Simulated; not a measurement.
Four-centre ligand exchange

Start structure (CH8OSi, singlet), relaxed at PBE0-D4/def2-TZVP:

```tsv
atom	x (Å)	y (Å)	z (Å)
Si1	-1.1137	-0.1902	0.1051
H2	-0.7977	-1.3680	-0.7522
H3	-2.4628	-0.4164	0.6932
H4	-1.2085	1.0031	-0.7829
C5	0.1749	0.0501	1.4319
H6	1.3257	-0.5710	-2.0269
O7	1.6845	0.2645	-1.7176
H8	-0.0662	0.9139	2.0555
H9	0.2351	-0.8284	2.0782
H10	1.1500	0.2126	0.9690
H11	1.0787	0.9299	-2.0534
```

The step: CH₆Si ([CH3][SiH3]) + H₂O → CH₆OSi ([CH3][SiH2][OH]) + H₂; bonds formed: Si1–O7, H2–H6; bonds broken: Si1–H2, H6–O7. Basis: def2-TZVPP and def2-QZVPP; cores frozen in the correlated methods. Extrapolation: Hartree–Fock as exp(−7.88 √X), correlation as X^−2.97. Energies below are by CCSD(T) at an estimated basis limit (MP2 extrapolated from triple and quadruple zeta, plus CCSD(T) − MP2 in triple zeta).

(1) What are the electronic barrier and the energy of the step, from the start structure to the end structure? (An estimate is asked for; the value comes from the calculation.)

The T1 diagnostic stays at or below 0.012.

## Answers

(1) The calculation gives: Barrier 41.43 kcal/mol; step energy -15.66 kcal/mol (downhill); reverse barrier, their difference, 57.09 kcal/mol. Barrier and step energy count from the start structure, the reverse barrier from the end structure.

The saddle point: One imaginary mode of 1131i cm⁻¹.
```
  pair  start (Å)  saddle (Å)  end (Å)
Si1–O7       3.37        1.89     1.65
 H2–H6       2.60        1.17     0.75
Si1–H2       1.49        1.76     4.36
 H6–O7       0.96        1.11     2.59
```

Zero-point energy (harmonic, PBE0-D4): ZPE is 52.73 kcal/mol at the start and 51.19 kcal/mol at the saddle, so the barrier goes from 41.43 to 39.88 kcal/mol.

Labels in which every atom is bracketed show which atoms are joined, not bond orders.

For scale, one of the runs: CCSD(T)/def2-TZVPP, 216 basis functions, launched by `dft run in.yaml --threads 4 --pin off --events-out ev --progress --plain --max-ram 9574MiB`. Time: 14 s of wall clock on 4 CPU threads of an AMD EPYC 9R45; the host was shared. Peak host memory: 3.2 GiB.
